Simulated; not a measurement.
Input file for the program: R-BLYP/def2-TZVPPD on CH4 (SMILES C) with ghost functions. Files ending in .json are basis or fitting sets from the Basis Set Exchange.

Input:
```yaml
crystal:
  periodic: [false, false, false]
  atoms:
    - {symbol: C, position_ang: [0.00177899, -0.09046503, 0.20816642]}
    - {symbol: H, position_ang: [0.38483717, -0.03687533, -0.80989607]}
    - {symbol: H, position_ang: [-0.33411219, -1.10567794, 0.41539288]}
    - {symbol: H, position_ang: [0.79038180, 0.18139651, 0.90802214]}
    - {symbol: H, position_ang: [-0.83479929, 0.59879233, 0.31607937]}
basis:
  gaussian:
    orbitals: def2-TZVPPD.json
    ghost_atoms:
      - {symbol: Si, position_ang: [-0.91301048, -0.01164449, 3.90067210]}
      - {symbol: Cl, position_ang: [1.10432548, 0.42243292, 4.02446867]}
      - {symbol: H, position_ang: [-1.57321912, 1.04725016, 3.11435936]}
      - {symbol: H, position_ang: [-1.46004405, -0.05297133, 5.27102273]}
      - {symbol: H, position_ang: [-1.07163691, -1.32208756, 3.24286858]}
hamiltonian:
  xc: {name: BLYP}
scf: {lower_state_search: off}
```

Program output:

```
Functional definition: BLYP
[...]
these checks for a lower state are left out or cut short: stability, starts, cluster_reference, orbital_swaps, neighbouring_geometries, increment
integrals: 0.18 GiB planned
1191 factors; their error is unknown
mean field: 1.18 GiB planned
mean field evaluation 1: about -1093.9027 eV, gradient 6.1e1 eV
mean field evaluation 2: about -1083.7014 eV, gradient 7.9e1 eV
mean field evaluation 4: about -1102.1250 eV, gradient 3.2e-1 eV
mean field evaluation 8: about -1102.1063 eV, gradient 2.6e-3 eV
mean field evaluation 16: about -1102.1063 eV, gradient 6.4e-7 eV
mean field -1102.10626350 eV, -40.5016581491 hartree, gradient 9.6e-7 eV, S^2 0.000000; 0 other end points of the search recorded, 0 dependent functions left out
reference -1102.10653772 eV, -40.5016682267 hartree; 5, 5 occupied and 250, 250 virtual orbitals, 1191 factors
Total energy: -1102.10653772 eV, -40.5016682267 hartree
Checks for a lower state left out: stability, starts, cluster_reference, orbital_swaps, neighbouring_geometries, increment
```

The run converged.

Cost: very roughly 4 core-seconds.
